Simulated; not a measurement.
**CBCl⁺, quartet in cc-pVDZ: errors against UCCSDT(Q)**

Geometry: that of the CBCl, triplet, kept fixed.

```xyz
3

C     0.0000    0.0000   -1.5286
B     0.0000    0.0000   -0.0726
Cl    0.0000    0.0000    1.6012
```

Basis cc-pVDZ. Only valence electrons are correlated (noble-gas cores frozen), which leaves 13 electrons in 39 orbitals. R marks a restricted (for open shells ROHF) determinant, U an unrestricted one. Active spaces: valence = (11e, 11o, short of the full valence) chosen from the atoms' valence shells.

Full CI isn't at hand for all of this; UCCSDT(Q) serves as the reference, and is uncertain by about the last step of the cluster series. The frozen core follows each run's orbitals, which can shift R against U totals by a few meV.

For open shells CISD is restricted-active-space CI with the open shells as a complete middle space.

The UHF ⟨S²⟩ is 3.753. The T1 diagnostic (RCCSD) is 0.0272. The largest doubles amplitude (RCCSD) is 0.040 and the T1 diagnostic (UCCSD) is 0.0262.

```csv
level,E − E(UCCSDT(Q)) (kJ/mol),share of correlation (%),wall time
RHF,742.9,0.00,–
UHF,739.4,0.46,–
RMP2,109.6,85.24,–
UMP2,109.5,85.26,–
CISD,86.1,88.41,63 s
RCCSD,30.1,95.94,–
UCCSD,30.0,95.96,–
RCCSD(T),5.2,99.30,20 s
UCCSD(T),5.1,99.31,13 s
BCCD(T),5.0,99.32,7 s
RCCSDT,1.8,99.76,–
UCCSDT,1.7,99.77,–
RCCSDT(Q),0.5,99.93,1.7 min
CASSCF (valence space),524.3,29.42,–
NEVPT2 (valence space),98.0,86.81,31 s
MRCISD (valence space),42.0,94.34,–
MRCISD+Q (valence space),6.4,99.14,54 s
```

The correlation energy at UCCSDT(Q), counted from RHF, is -7.699 eV. That run took 82 s on 1 thread of Intel Xeon, shared host.

Times hold each run's SCF and search for its determinant on a shared host, so for small cases they say little of a method's own cost; they ran on 1 thread of Intel Xeon.

Natural occupations of CASSCF (valence space) about the gap: 1.981 1.975 1.975 1.967 1.000 0.999 0.999 0.030 0.030 0.029; effectively unpaired electrons, Σ n²(2−n)², 3.02.
